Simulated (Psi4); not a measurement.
**BNH3S (SMILES N[B]S) at UBHLYP/def2-SVPD**

What is the vertical doublet–quartet gap of BNH3S at UBHLYP/def2-SVPD? 

Program for the calculation: Psi4 1.11.

2 further runs of the same task are left out: 2 set aside as unsound or not needed.

### 1 The structure to begin with

BNH3S: 6 atoms, total charge 0, spin state doublet. SMILES: `N[B]S`. The coordinates come from a PBE0-D4/def2-TZVP relaxation. This is a higher conformer, about 7 kJ/mol above the lowest found by a separate search.

Bond lengths: N1–B2 1.380 Å, B2–S3 1.779 Å, N1–H4 1.005 Å, N1–H5 1.010 Å, S3–H6 1.355 Å. Angles: N1–B2–S3 132.0°, B2–N1–H4 122.5°, B2–N1–H5 124.0°, B2–S3–H6 100.0°, H4–N1–H5 113.6°.

### 2 Energy and gradient at UBHLYP/def2-SVPD

The input, job.inp:

```
memory 1600 MB

molecule m {
  0 2
  N     -1.17389787     0.15684727    -1.42995576
  B     -1.01742855    -0.84187299     0.97453176
  S      1.47606508    -0.89799785     3.22991989
  H     -2.74803973     0.03023562    -2.48612369
  H      0.25605789     1.07563211    -2.29904080
  H      3.28661168     0.35621337     1.92336325
  units bohr
  symmetry c1
  no_reorient
  no_com
}

set basis def2-SVPD
set reference uks
set puream true
set e_convergence 1e-09
set d_convergence 1e-08
set scf_type pk
set dft_radial_points 99
set dft_spherical_points 590
set maxiter 200

e, wfn = gradient('bhhlyp', return_wfn=True)
```

The run is started by

```bash
psi4 job.inp job.out -n 1
```

job.out:

```text
[...]
  Running in c1 symmetry.
[...]
  Nuclear repulsion =   81.705212910576165
[...]
  Multiplicity = 2
[...]
  Nalpha       = 16
  Nbeta        = 15
[...]
    Number of basis functions: 91
[...]
   @UKS iter   1:  -479.20810714088520   -2.85260e-01   6.52202e-03 DIIS/ADIIS
[...]
   @UKS iter  13:  -479.37726462108765   -5.28644e-12   4.43077e-09 DIIS
[...]
   @S^2 Observed:                7.530392728E-01
[...]
    Orbital Energies [Eh]
    ---------------------
    Alpha Occupied:
       1A    -90.035442     2A    -14.820834     3A     -8.337233
       4A     -7.126640     5A     -6.199767     6A     -6.196543
       7A     -6.194036     8A     -0.996421     9A     -0.840119
      10A     -0.609030    11A     -0.600667    12A     -0.514153
      13A     -0.399066    14A     -0.394880    15A     -0.313653
      16A     -0.251718
    Alpha Virtual:
      17A      0.028001    18A      0.047117    19A      0.049814
      20A      0.064462    21A      0.076435    22A      0.082021
      23A      0.107480    24A      0.109316    25A      0.149692
[...]
  @UKS Final Energy:  -479.37726462108765
   => Energetics <=
    Nuclear Repulsion Energy =             81.7052129105761651
    One-Electron Energy =                -820.9079235154181333
    Two-Electron Energy =                 279.2532069664826508
    DFT Exchange-Correlation Energy =     -19.4277609827283229
    Empirical Dispersion Energy =           0.0000000000000000
    VV10 Nonlocal Energy =                  0.0000000000000000
    Total Energy =                       -479.3772646210876474
[...]
 Multipole Moments:
 ------------------------------------------------------------------------------------
     Multipole            Electronic (a.u.)      Nuclear  (a.u.)        Total (a.u.)
 ------------------------------------------------------------------------------------
 L = 1.  Multiply by 2.5417464519 to convert [e a0] to [Debye]
 Dipole X            :        -11.0109072           11.1072433            0.0963361
 Dipole Y            :         16.4957115          -16.0173186            0.4783929
 Dipole Z            :        -44.6856871           43.6798855           -1.0058016
 Magnitude           :                                                    1.1179344
[...]
  -Total Gradient:
     Atom            X                  Y                   Z
    ------   -----------------  -----------------  -----------------
       1       -0.000723092386    -0.001119174541     0.001937132209
       2        0.004877157611     0.000168254789     0.003785075837
       3       -0.004964953915    -0.001181305211    -0.001556728412
       4       -0.002284779587    -0.000172191952    -0.001566713268
       5        0.002207702861     0.001511854767    -0.001555752519
       6        0.000888982770     0.000792120687    -0.001041142512
[...]
```

Wall time 19 s (1 thread of Intel Xeon 6975P-C (Granite Rapids), shared host); peak memory 0.76 GiB.

### 3 The quartet

The input, run_ase.py:

```python
import numpy as np
from ase.calculators.psi4 import Psi4
from ase import Atoms

atoms = Atoms(['N', 'B', 'S', 'H', 'H', 'H'], positions=[
    [-0.621200, 0.083000, -0.756700],
    [-0.538400, -0.445500, 0.515700],
    [0.781100, -0.475200, 1.709200],
    [-1.454200, 0.016000, -1.315600],
    [0.135500, 0.569200, -1.216600],
    [1.739200, 0.188500, 1.017800],
])
calc = Psi4(atoms=atoms, method='bhhlyp', basis='def2-SVPD', memory='1600MB', num_threads=1, charge=0, multiplicity=4, label='psi4-calc', reference='uks')
calc.psi4.set_options({'puream': True, 'e_convergence': 1e-09, 'd_convergence': 1e-08, 'scf_type': 'pk', 'dft_radial_points': 99, 'dft_spherical_points': 590, 'maxiter': 200})
atoms.calc = calc

forces = atoms.get_forces()
print(f'energy: {atoms.get_potential_energy():.6f} eV')
print('forces / eV A^-1')
print(np.round(forces, 5))
```

The run is started by

```bash
python run_ase.py
```

psi4-calc.dat (excerpt; [...] marks lines left out):

```text
[...]
  Running in c1 symmetry.
[...]
  Nuclear repulsion =   81.705212903495422
[...]
  Multiplicity = 4
[...]
  Nalpha       = 17
  Nbeta        = 14
[...]
    Number of basis functions: 91
[...]
   @UKS iter   1:  -478.93150760161109   -8.66121e-03   7.21501e-03 DIIS/ADIIS
[...]
   @UKS iter  16:  -479.16166942492742   -5.22959e-12   5.44912e-09 DIIS
[...]
   @S^2 Observed:                3.764188448E+00
[...]
  @UKS Final Energy:  -479.16166942492742
   => Energetics <=
    Nuclear Repulsion Energy =             81.7052129034954220
    One-Electron Energy =                -819.8878904263287950
    Two-Electron Energy =                 278.4313956296377910
    DFT Exchange-Correlation Energy =     -19.4103875317318177
    Empirical Dispersion Energy =           0.0000000000000000
    VV10 Nonlocal Energy =                  0.0000000000000000
    Total Energy =                       -479.1616694249274246
[...]
 Multipole Moments:
 ------------------------------------------------------------------------------------
     Multipole            Electronic (a.u.)      Nuclear  (a.u.)        Total (a.u.)
 ------------------------------------------------------------------------------------
 L = 1.  Multiply by 2.5417464519 to convert [e a0] to [Debye]
 Dipole X            :          0.2786985            0.5922205            0.8709190
 Dipole Y            :         -1.1039171            1.7068750            0.6029579
 Dipole Z            :          2.7479917           -3.3761225           -0.6281308
 Magnitude           :                                                    1.2315057
[...]
  -Total Gradient:
     Atom            X                  Y                   Z
    ------   -----------------  -----------------  -----------------
       1       -0.009957379152    -0.030969248521     0.061933658721
       2        0.038279726938     0.037739543515    -0.053167423402
       3       -0.021148522887    -0.005875664625    -0.004672207571
       4       -0.002713669289    -0.000383265457    -0.001442422158
       5        0.003503091092     0.000858483593     0.001035527764
       6       -0.007962235756    -0.001370411383    -0.003684991365
[...]
```

On the terminal:

```text
energy: -13038.653155 eV
forces / eV A^-1
[[ 0.51203  1.5925  -3.18476]
 [-1.96842 -1.94065  2.73398]
 [ 1.0875   0.30214  0.24025]
 [ 0.13954  0.01971  0.07417]
 [-0.18014 -0.04415 -0.05325]
 [ 0.40943  0.07047  0.18949]]
```

Run time: 21 s. Hardware: 1 thread of Intel Xeon 6975P-C (Granite Rapids), shared host; peak memory 0.77 GiB.

### 4 Summary of results

At UBHLYP/def2-SVPD:

| quantity | value |
| --- | --- |
| doublet: total energy | -479.37726 Eh |
| doublet: dipole moment | 2.84 D |
| doublet: HOMO energy (highest over α and β) | -6.85 eV |
| doublet: LUMO energy (lowest over α and β) | -0.71 eV |
| doublet: ⟨S²⟩ | 0.753 |
| doublet: largest force on an atom | 0.318 eV/Å |
| quartet: total energy | -479.16167 Eh |
| quartet: dipole moment | 3.13 D |
| quartet: HOMO energy (highest over α and β) | -2.78 eV |
| quartet: ⟨S²⟩ | 3.764 |
| quartet: largest force on an atom | 3.888 eV/Å |
| vertical energy of the quartet above the doublet | 5.867 eV |

At this shape the quartet lies 5.87 eV (566 kJ/mol) above the doublet. The largest force (doublet) is 0.32 eV/Å: the shape isn't a stationary point for this species at this level.
